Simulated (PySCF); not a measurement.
# Ionisation of allyl alcohol

System: allyl alcohol, `C=CCO` (C3H6O). Non-hydrogen atoms are numbered in `[CH2:1]=[CH:2][CH2:3][OH:4]`.

Energies: ωB97X-D3(BJ)/ma-def2-TZVP (PySCF, density fitting, integration grid level 2) on PBE0-D3(BJ)/def2-SVP structures. The prefix ma- adds one diffuse s and one diffuse p function on all atoms but H. Zero-point and thermal terms (298.15 K, 1 bar) come from unscaled PBE0-D3(BJ)/def2-SVP harmonic frequencies, with soft modes damped to free rotors in the entropy.

Frontier levels of the parent: HOMO -9.94 eV, LUMO 1.16 eV.

Oxidation to the radical cation:
```
Vertical ionisation energy (electronic)              : 9.95 eV
Adiabatic ionisation energy (with zero-point energy) : 9.70 eV
Adiabatic, electronic part                           : 9.83 eV
Vertical gap at the product's structure              : 9.39 eV
Inner reorganisation energy (four-point)             : 555 meV
Relaxation of product / of parent                    : 114 / 442 meV
⟨S²⟩ of the product                                  : 0.762
Largest spin populations                             : C1 0.56, C2 0.15, H (on C3) 0.12, O4 0.10
Largest changes of atomic charge                     : C1 0.24, C2 0.16, H (on C3) 0.13, O4 0.12
Distances that move most (Å)                         : C1–C2 1.333 → 1.385; C2–C3 1.499 → 1.449; C3–O4 1.396 → 1.347; C3–H 1.105 → 1.147
Potential in water                                   : 6.98 V absolute, 2.47 V against Fc+/Fc computed at 4.52 V (solvation -22 → -281 kJ/mol)
```

Solvents are IEF-PCM continua (electrostatics only, gas-phase structures); absolute potentials refer to an electron at rest in vacuum. Fc+/Fc in water, 4.52 V, is ωB97X-D3(BJ)/ma-def2-TZVP on PBE0-D3(BJ)/def2-SVP structures with GFN2-xTB thermal terms. Benchmark calculations put it near 5.0 V in acetonitrile and DMSO, so it is about 0.5 V low, and the value against it can read up to that much too high.

Measured values (NIST Chemistry WebBook, evaluated or the median of agreeing entries): vertical ionisation energy 10.22 eV (computed 9.95, difference -0.27); adiabatic ionisation energy 9.67 eV (computed 9.70, difference 0.03).

Note: the split of the reorganisation energy is sensitive to the structures, which come from another level (PBE0-D3(BJ)/def2-SVP).

Differences come from unrounded values, so a last digit can differ from that of the printed terms.

Cost: the PySCF run behind this (10 atoms in its input) took 4.4 min of wall time on one thread of Arm Neoverse V2, with a peak memory of 0.68 GiB. The host was shared with other jobs, which can slow a run.
